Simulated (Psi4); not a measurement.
# CH2AlN (SMILES N#[C][AlH2]): OMP2/aug-cc-pVDZ (density fitting for correlation)

What is the energy change on altering one bond length of CH2AlN at OMP2/aug-cc-pVDZ (density fitting for correlation)? 

Program for the calculation: Psi4 1.11.

1 further run of the same task is left out (it didn't finish).

## (1) Starting point

CH2AlN has 5 atoms, charge 0, and is taken as a singlet. As SMILES, `N#[C][AlH2]`. The coordinates come from a PBE0-D4/def2-TZVP relaxation.

Bond lengths: N1–C2 1.154 Å, C2–Al3 1.938 Å, Al3–H4 1.573 Å, Al3–H5 1.572 Å. Angles: N1–C2–Al3 180.0°, C2–Al3–H4 117.0°, C2–Al3–H5 117.0°, H4–Al3–H5 126.1°.

## (2) A single-point energy at OMP2/aug-cc-pVDZ (density fitting for correlation)

ch2aln.in

```
memory 2.2 GB

molecule {
  0 1
  N      2.61216842    -2.54357136     2.63465616
  C      1.34964240    -1.31902883     1.34510706
  Al    -0.76949648     0.73699319    -0.82127497
  H     -3.07968667    -0.61019257    -2.11687120
  H     -0.01833034     3.59652676    -1.11985170
  units au
  symmetry c1
}

set {
  basis           aug-cc-pVDZ
  reference       rhf
  puream          true
  e_convergence   1e-09
  d_convergence   1e-08
  scf_type        pk
  num_frozen_docc 7
}

E, wfn = energy("omp2", return_wfn=True)
```

Launch:

```
psi4 ch2aln.in ch2aln.out -n 1
```

ch2aln.out:

```text
Psi4 1.11 release

   => Loading Basis Set <=

    Name: AUG-CC-PVDZ
    Role: ORBITAL
    Keyword: BASIS

         ---------------------------------------------------------
                                   SCF
                              RHF Reference
                        1 Threads,   2098 MiB Core
         ---------------------------------------------------------

  ==> Geometry <==

    Molecular point group: c1
    Full point group: C1

    Geometry (in Bohr), charge = 0, multiplicity = 1:

       Center              X                  Y                   Z               Mass
    ------------   -----------------  -----------------  -----------------  -----------------
         N            2.086904773693    -2.024460175855     2.132599333503    14.003074004430
         C            0.824378753693    -0.799917645855     0.843050233503    12.000000000000
         AL          -1.294760126307     1.256104374145    -1.323331796497    26.981538530000
         H           -3.604950316307    -0.091081385855    -2.618928026497     1.007825032230
         H           -0.543593986307     4.115637944145    -1.621908526497     1.007825032230

  Running in c1 symmetry.

  Rotational constants: A =      4.25710  B =      0.16386  C =      0.15779 [cm^-1]
  Rotational constants: A = 127624.57749  B =   4912.52527  C =   4730.44119 [MHz]
  Nuclear repulsion =   69.014155664648129

  Charge       = 0
  Multiplicity = 1
  Electrons    = 28
  Nalpha       = 14
  Nbeta        = 14

  ==> Algorithm <==

  SCF Algorithm Type is PK.
  DIIS enabled.
  MOM disabled.
  Fractional occupation disabled.
  Guess Type is SAD.
  Energy threshold   = 1.00e-09
  Density threshold  = 1.00e-08
  Integral threshold = 1.00e-12

  ==> Primary Basis <==

  Basis Set: AUG-CC-PVDZ
    Blend: AUG-CC-PVDZ
    Number of shells: 39
    Number of basis functions: 91
    Number of Cartesian functions: 97
    Spherical Harmonics?: true
    Max angular momentum: 2

  ==> Integral Setup <==

  Using in-core PK algorithm.
   Calculation information:
      Number of atoms:                   5
      Number of AO shells:              39
      Number of primitives:            117
      Number of atomic orbitals:        97
      Number of basis functions:        91

      Integral cutoff                 1.00e-12
      Number of threads:                 1

  Performing in-core PK
  Using 17526782 doubles for integral storage.
  We computed 303318 shell quartets total.
  Whereas there are 304590 unique shell quartets.

  ==> DiskJK: Disk-Based J/K Matrices <==

    J tasked:                  Yes
    K tasked:                  Yes
    wK tasked:                  No
    Memory [MiB]:             1573
    Schwarz Cutoff:          1E-12

  Minimum eigenvalue in the overlap matrix is 4.4266432997E-04.
  Reciprocal condition number of the overlap matrix is 6.3380805790E-05.
    Using symmetric orthogonalization.

  ==> Pre-Iterations <==

  SCF Guess: Superposition of Atomic Densities via on-the-fly atomic UHF (no occupation information).

   -------------------------
    Irrep   Nso     Nmo
   -------------------------
     A         91      91
   -------------------------
    Total      91      91
   -------------------------

  ==> Iterations <==

                        Total Energy        Delta E     RMS |[F,P]|

   @RHF iter SAD:  -334.09682632660360   -3.34097e+02   0.00000e+00
   @RHF iter   1:  -335.35550745892755   -1.25868e+00   3.11643e-03 ADIIS/DIIS
   @RHF iter   2:  -335.38542622370261   -2.99188e-02   2.28474e-03 ADIIS/DIIS
   @RHF iter   3:  -335.40400276209084   -1.85765e-02   4.01479e-04 ADIIS/DIIS
   @RHF iter   4:  -335.40491024482202   -9.07483e-04   1.23874e-04 ADIIS/DIIS
   @RHF iter   5:  -335.40500673832270   -9.64935e-05   1.99440e-05 DIIS
   @RHF iter   6:  -335.40501087203745   -4.13371e-06   6.24088e-06 DIIS
   @RHF iter   7:  -335.40501140482104   -5.32784e-07   2.39913e-06 DIIS
   @RHF iter   8:  -335.40501156753771   -1.62717e-07   9.98555e-07 DIIS
   @RHF iter   9:  -335.40501159965322   -3.21155e-08   1.93580e-07 DIIS
   @RHF iter  10:  -335.40501160041697   -7.63748e-10   2.44346e-08 DIIS
   @RHF iter  11:  -335.40501160042209   -5.11591e-12   3.06657e-09 DIIS
  Energy and wave function converged.

  ==> Post-Iterations <==

    Orbital Energies [Eh]
    ---------------------

    Doubly Occupied:

       1A    -58.529890     2A    -15.592016     3A    -11.252782
       4A     -4.943548     5A     -3.258768     6A     -3.256678
       7A     -3.255404     8A     -1.220774     9A     -0.700836
      10A     -0.573794    11A     -0.512837    12A     -0.489382
      13A     -0.476499    14A     -0.453978

    Virtual:

      15A     -0.000637    16A      0.026528    17A      0.031226
      18A      0.038422    19A      0.046216    20A      0.079778
      21A      0.094744    22A      0.110768    23A      0.115925
      24A      0.118743    25A      0.128985    26A      0.131437
      27A      0.140109    28A      0.142776    29A      0.153306
      30A      0.183656    31A      0.229800    32A      0.240785
      33A      0.260116    34A      0.260537    35A      0.262837
      36A      0.275454    37A      0.279510    38A      0.316053
      39A      0.334964    40A      0.374168    41A      0.377785
      42A      0.383218    43A      0.405631    44A      0.433456
      45A      0.448714    46A      0.452607    47A      0.471737
      48A      0.482390    49A      0.543741    50A      0.573500
      51A      0.635638    52A      0.637252    53A      0.648730
      54A      0.705150    55A      0.716703    56A      0.749822
      57A      0.777906    58A      0.856997    59A      0.857429
      60A      0.886113    61A      0.895372    62A      0.902242
      63A      0.903678    64A      0.974224    65A      1.033833
      66A      1.044632    67A      1.056722    68A      1.166636
      69A      1.199885    70A      1.363680    71A      1.475638
      72A      1.678720    73A      1.680457    74A      1.684143
      75A      1.694713    76A      1.856616    77A      1.860649
      78A      1.875050    79A      1.904287    80A      1.938957
      81A      2.006060    82A      2.042392    83A      2.144141
      84A      2.240393    85A      2.443744    86A      2.611205
      87A      2.619489    88A      2.850958    89A      2.873282
      90A      2.934978    91A      3.428430

    Final Occupation by Irrep:
              A
    DOCC [    14 ]
    NA   [    14 ]
    NB   [    14 ]

  @RHF Final Energy:  -335.40501160042209

   => Energetics <=

    Nuclear Repulsion Energy =             69.0141556646481291
    One-Electron Energy =                -599.8039648655861811
    Two-Electron Energy =                 195.3847976005160092
    Total Energy =                       -335.4050116004220854

Computation Completed

Properties will be evaluated at   0.000000,   0.000000,   0.000000 [a0]

Properties computed using the SCF density matrix

 Multipole Moments:

 ------------------------------------------------------------------------------------
     Multipole            Electronic (a.u.)      Nuclear  (a.u.)        Total (a.u.)
 ------------------------------------------------------------------------------------

 L = 1.  Multiply by 2.5417464519 to convert [e a0] to [Debye]
 Dipole X            :          0.5913459           -1.4258200           -0.8344741
 Dipole Y            :         -0.5735694            1.3831863            0.8096169
 Dipole Z            :          0.6050651           -1.4576532           -0.8525881
 Magnitude           :                                                    1.4417812

 ------------------------------------------------------------------------------------

	total time  =         11 seconds =       0.18 minutes
  Constructing Basis Sets for DFOCC...

   => Loading Basis Set <=

    Name: (AUG-CC-PVDZ AUX)
    Role: JKFIT
    Keyword: DF_BASIS_SCF

   => Loading Basis Set <=

    Name: (AUG-CC-PVDZ AUX)
    Role: RIFIT
    Keyword: DF_BASIS_CC

  Module DFOCC Options:
  ----------------------------------------------------------------------------
  ACTIVE                        => (empty)
  BASIS_RELATIVISTIC            => (empty)
  BENCH                         => (empty)
  CC_DIIS_MAX_VECS              => (empty)
  CC_DIIS_MIN_VECS              => (empty)
  CC_LAMBDA                     => (empty)
  CC_MAXITER                    => (empty)
  CC_TYPE                       => (empty)
  CHOLESKY                      => FALSE           !
  CHOLESKY_TOLERANCE            => (empty)
  CI_TYPE                       => (empty)
  COMPUT_S2                     => (empty)
  CUBEPROP_BASIS_FUNCTIONS      => (empty)
  CUBEPROP_FILEPATH             => (empty)
  CUBEPROP_ISOCONTOUR_THRESHOLD => (empty)
  CUBEPROP_ORBITALS             => (empty)
  CUBEPROP_TASKS                => (empty)
  CUBIC_BASIS_TOLERANCE         => (empty)
  CUBIC_BLOCK_MAX_POINTS        => (empty)
  CUBIC_GRID_OVERAGE            => (empty)
  CUBIC_GRID_SPACING            => (empty)
  CUTOFF                        => (empty)
  DDX                           => (empty)
  DEBUG                         => (empty)
  DERTYPE                       => (empty)
  DF_BASIS_CC                   => (empty)
  DIE_IF_NOT_CONVERGED          => (empty)
  DKH_ORDER                     => (empty)
  DOCC                          => (empty)
  DO_DIIS                       => (empty)
  DO_LEVEL_SHIFT                => (empty)
  DO_SCS                        => FALSE           !
  DO_SOS                        => FALSE           !
  E3_SCALE                      => (empty)
  EKT_IP                        => (empty)
  EXTERNAL_POTENTIAL_SYMMETRY   => (empty)
  E_CONVERGENCE                 => 1e-09           !
  FREEZE_CORE                   => (empty)
  FREEZE_CORE_POLICY            => (empty)
  FROZEN_DOCC                   => (empty)
  FROZEN_UOCC                   => (empty)
  HESS_TYPE                     => (empty)
  INTEGRAL_CUTOFF               => (empty)
  INTEGRAL_PACKAGE              => (empty)
  LEVEL_SHIFT                   => (empty)
  LINEQ_SOLVER                  => (empty)
  LITERAL_CFOUR                 => (empty)
  LS_THC_BASIS_TOLERANCE        => (empty)
  LS_THC_DF                     => (empty)
  LS_THC_PRUNING_SCHEME         => (empty)
  LS_THC_RADIAL_POINTS          => (empty)
  LS_THC_SPHERICAL_POINTS       => (empty)
  LS_THC_S_EPSILON              => (empty)
  LS_THC_WEIGHTS_TOLERANCE      => (empty)
  MAT_NUM_COLUMN_PRINT          => (empty)
  MAX_MOGRAD_CONVERGENCE        => (empty)
  MAX_RADIAL_MOMENT             => (empty)
  MBIS_D_CONVERGENCE            => (empty)
  MBIS_MAXITER                  => (empty)
  MBIS_PRUNING_SCHEME           => (empty)
  MBIS_RADIAL_POINTS            => (empty)
  MBIS_SPHERICAL_POINTS         => (empty)
  MOLDEN_WITH_VIRTUAL           => (empty)
  MOLDEN_WRITE                  => (empty)
  MO_DIIS_NUM_VECS              => (empty)
  MO_MAXITER                    => (empty)
  MO_STEP_MAX                   => (empty)
  MP2_AMP_TYPE                  => (empty)
  MP2_OS_SCALE                  => (empty)
  MP2_SOS_SCALE                 => (empty)
  MP2_SOS_SCALE2                => (empty)
  MP2_SS_SCALE                  => (empty)
  MP2_TYPE                      => (empty)
  MP_TYPE                       => (empty)
  NAT_ORBS                      => FALSE           !
  NUM_FROZEN_DOCC               => 7               !
  NUM_FROZEN_UOCC               => (empty)
  NUM_GPUS                      => (empty)
  OCC_ORBS_PRINT                => (empty)
  OEPROP                        => (empty)
  OO_SCALE                      => (empty)
  OPT_METHOD                    => (empty)
  ORBITAL_OPTIMIZER_PACKAGE     => (empty)
  ORB_OPT                       => TRUE            !
  ORB_RESP_SOLVER               => (empty)
  ORTH_TYPE                     => (empty)
  PARENT_SYMMETRY               => (empty)
  PCG_BETA_TYPE                 => (empty)
  PCG_CONVERGENCE               => (empty)
  PCG_MAXITER                   => (empty)
  PCM                           => (empty)
  PE                            => (empty)
  PPL_TYPE                      => (empty)
  PRINT                         => (empty)
  PRINT_NOONS                   => (empty)
  PROPERTIES                    => (empty)
  PROPERTIES_ORIGIN             => (empty)
  PUREAM                        => TRUE            !
  QCHF                          => (empty)
  QC_MODULE                     => (empty)
  RAS1                          => (empty)
  RAS2                          => (empty)
  RAS3                          => (empty)
  RAS4                          => (empty)
  READ_SCF_3INDEX               => (empty)
  REGULARIZATION                => (empty)
  REG_PARAM                     => (empty)
  RELATIVISTIC                  => (empty)
  REMP_A                        => (empty)
  RESTRICTED_DOCC               => (empty)
  RESTRICTED_UOCC               => (empty)
  RMS_MOGRAD_CONVERGENCE        => (empty)
  R_CONVERGENCE                 => (empty)
  SCF_TYPE                      => PK              !
  SCREENING                     => (empty)
  SCS_TYPE                      => (empty)
  SOCC                          => (empty)
  SOS_TYPE                      => (empty)
  TRIPLES_IABC_TYPE             => (empty)
  WFN                           => (empty)
  WFN_TYPE                      => DF-OMP2         !
  WRITER_FILE_LABEL             => (empty)
  ZORA_BASIS_TOLERANCE          => (empty)
  ZORA_NR_DEBUG                 => (empty)
  ZORA_PRUNING_SCHEME           => (empty)
  ZORA_RADIAL_POINTS            => (empty)
  ZORA_SPHERICAL_POINTS         => (empty)

	Warning: cc_lambda option is changed to TRUE
	For this residual convergence, default PCG convergence is:     1.00e-07
	For this energy convergence, default RMS orbital gradient is:     3.16e-07
	For this energy convergence, default MAX orbital gradient is:     2.00e-06

 ==============================================================================
 ==============================================================================
 ==============================================================================

                      DF-OMP2 (DF-OO-MP2)

 ==============================================================================
 ==============================================================================
 ==============================================================================

	MO Hessian type is changed to 'HF'
	MO spaces...

	 FC   OCC   VIR   FV
	----------------------
	  7    7    77    0
	Number of basis functions in the DF-HF basis: 364
	Number of basis functions in the DF-CC basis: 282

	Minimum required memory for amplitudes:      6.65 MB

	Computing DF-MP2 energy using SCF MOs (Canonical DF-MP2)...
	=======================================================================
	Nuclear Repulsion Energy (a.u.)    :    69.01415566464813
	DF-HF Energy (a.u.)                :  -335.40501160042209
	REF Energy (a.u.)                  :  -335.40501160042209
	DF-MP2 Correlation Energy (a.u.)   :    -0.35318570445941
	DF-MP2 Total Energy (a.u.)         :  -335.75819730488149
	=======================================================================

	Number of independent-pairs: 1127

 ==============================================================================
 ================ Performing DF-OMP2 iterations... ============================
 ==============================================================================
	            Minimizing DF-MP2-L Functional
	            ------------------------------
 Iter       E_total           DE           RMS MO Grad      MAX MO Grad      RMS T2
 ----    ---------------    ----------     -----------      -----------     ----------
	successfully fired up coupled DIIS...
   1     -335.7638223733     -5.63e-03       3.74e-04         3.67e-03        2.69e-05
   2     -335.7639183330     -9.60e-05       1.34e-04         1.35e-03        4.52e-06
   3     -335.7639364144     -1.81e-05       9.39e-05         9.97e-04        2.27e-06
   4     -335.7639465546     -1.01e-05       6.40e-05         8.34e-04        4.18e-07
   5     -335.7639568135     -1.03e-05       4.20e-05         6.37e-04        2.13e-07
   6     -335.7639638078     -6.99e-06       2.72e-05         4.51e-04        8.99e-08
   7     -335.7639674256     -3.62e-06       1.59e-05         2.60e-04        5.60e-08
   8     -335.7639684986     -1.07e-06       1.07e-05         1.50e-04        3.30e-08
   9     -335.7639690057     -5.07e-07       6.15e-06         7.88e-05        2.43e-08
  10     -335.7639691567     -1.51e-07       3.66e-06         6.19e-05        2.16e-08
  11     -335.7639691890     -3.23e-08       2.79e-06         5.37e-05        1.56e-08
  12     -335.7639692048     -1.58e-08       2.28e-06         4.65e-05        1.20e-08
  13     -335.7639692206     -1.58e-08       1.63e-06         3.49e-05        1.09e-08
  14     -335.7639692264     -5.77e-09       1.36e-06         2.80e-05        6.55e-09
  15     -335.7639692299     -3.47e-09       1.17e-06         2.43e-05        2.74e-09
  16     -335.7639692356     -5.68e-09       8.82e-07         1.82e-05        3.07e-09
  17     -335.7639692381     -2.58e-09       7.16e-07         1.50e-05        1.57e-09
  18     -335.7639692401     -2.01e-09       5.75e-07         1.15e-05        1.21e-09
  19     -335.7639692413     -1.10e-09       4.84e-07         8.43e-06        8.72e-10
  20     -335.7639692416     -3.20e-10       4.01e-07         7.44e-06        1.05e-09
  21     -335.7639692423     -7.59e-10       2.89e-07         5.27e-06        2.16e-09
  22     -335.7639692425     -1.90e-10       2.54e-07         4.51e-06        1.28e-09
  23     -335.7639692428     -2.91e-10       1.90e-07         3.22e-06        9.77e-10
  24     -335.7639692430     -1.36e-10       1.67e-07         2.59e-06        6.51e-10
  25     -335.7639692430     -8.51e-11       1.24e-07         2.06e-06        5.98e-10
  26     -335.7639692431     -4.04e-11       1.08e-07         1.47e-06        2.38e-10
  27     -335.7639692431     -1.19e-11       7.34e-08         1.30e-06        5.30e-11
  28     -335.7639692431     -1.57e-11       6.03e-08         1.17e-06        7.68e-11
  29     -335.7639692431     -1.27e-11       4.33e-08         9.52e-07        1.05e-10
  30     -335.7639692431     -7.05e-12       3.33e-08         6.97e-07        4.25e-11

 ==============================================================================
 ======================== DF-OMP2 ITERATIONS ARE CONVERGED ====================
 ==============================================================================

	Computing MP2 energy using optimized MOs...
	=======================================================================
	Nuclear Repulsion Energy (a.u.)    :    69.01415566464813
	DF-HF Energy (a.u.)                :  -335.40501160042209
	REF Energy (a.u.)                  :  -335.39851957913072
	DF-MP2 Correlation Energy (a.u.)   :    -0.35895764270492
	DF-MP2 Total Energy (a.u.)         :  -335.76396924312701
	=======================================================================

	=======================================================================
	================ DF-OMP2 FINAL RESULTS ================================
	=======================================================================
	Nuclear Repulsion Energy (a.u.)    :    69.01415566464813
	DF-HF Energy (a.u.)                :  -335.40501160042209
	REF Energy (a.u.)                  :  -335.39851957913072
	DF-OMP2 Correlation Energy (a.u.)  :    -0.35895764270151
	Edfomp2 - Eref (a.u.)              :    -0.36544966399288
	DF-OMP2 Total Energy (a.u.)        :  -335.76396924312360
	=======================================================================

	total time  =         52 seconds =       0.87 minutes

    Psi4 run time: 0:01:03.24
```

Wall time 66 s (1 thread of Intel Xeon at 2.50GHz (Skylake/Cascade Lake), shared host); peak memory 0.4 GiB.

(Continued in part 2 of 2.)
